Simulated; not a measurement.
Compare A (`C=C(O)NC`) with its isomer B (`COCC=N`).

Calculated with an electronic-structure code (gas phase, PBE0-D4/def2-TZVP geometries, no zero-point term in ΔE). CCSD(T)/CBS adds triple-zeta CCSD(T) − MP2 to the extrapolated MP2 energy (def2 sets, frozen cores). Functionals use def2-TZVPP. B3LYP here is the variant with VWN-RPA as its local correlation; programs differ in this. Each species was taken in one conformer, which may not be the lowest.

A:

```xyz
12

C     1.3272   -0.0175    0.6861
C     0.6646    0.0232   -0.4795
O     1.2639    0.1945   -1.6865
N    -0.6818   -0.1269   -0.6553
C    -1.5587   -0.1480    0.4813
H     0.8078   -0.1198    1.6257
H     2.4078    0.0211    0.7037
H     2.1980    0.3596   -1.5349
H    -1.0298    0.3173   -1.4889
H    -1.3299   -1.0096    1.1135
H    -1.4824    0.7570    1.0998
H    -2.5867   -0.2509    0.1351
```

B:

```xyz
12

C     1.3167   -0.9211    0.5057
O     0.2995   -1.2095   -0.4209
C    -0.3848   -0.0643   -0.8468
C    -1.2435    0.5388    0.2329
N    -1.4138    1.7639    0.4819
H     1.7939   -1.8655    0.7651
H     0.9229   -0.4581    1.4195
H     2.0685   -0.2471    0.0725
H     0.3084    0.6970   -1.2390
H    -1.0336   -0.3848   -1.6694
H    -1.7854   -0.1907    0.8446
H    -0.8487    2.3414   -0.1462
```

Task: Which is lower in electronic energy at CCSD(T)/CBS, and by how much? (Best estimate.)

Result: Computed: A, by 13.9 kcal/mol.

Task: Give E(B) − E(A) in kcal/mol with B3LYP-D4, ωB97M-V, B3LYP, HF/def2-TZVPP, r2SCAN-D4, B2PLYP, MP2/def2-TZVPP. (Estimate.)

Result: the program gave: B3LYP-D4 14.8, ωB97M-V 15.1, B3LYP 14.3, HF/def2-TZVPP 12.0, r2SCAN-D4 16.9, B2PLYP 14.2, MP2/def2-TZVPP 15.1. None reverses the order clearly.

Largest T1 diagnostic: 0.012.

From PBE to PBE0 (25 % exact exchange), in def2-TZVPP and without D4, E(B) − E(A) moves by +0.8 kcal/mol.

Wall times of runs on species here (12 atoms): PBE0-D4/def2-TZVPP single point (2 runs), 2.4 to 4.1 s each; B3LYP-D4/def2-TZVPP single point (2 runs), 3.9 to 6.5 s each; wB97M-V/def2-TZVPP single point (2 runs), 10 to 15 s each; B97M-V/def2-TZVPP single point, 13 s; CCSD(T)/def2-TZVPP single point (2 runs), 2.8 to 4.2 min each; PBE0-D4/def2-TZVP vibrational analysis, 3.7 min. They ran on 4 threads of Arm Neoverse N1 or Arm Neoverse V1. The hosts were shared with other jobs. The program was a development build.
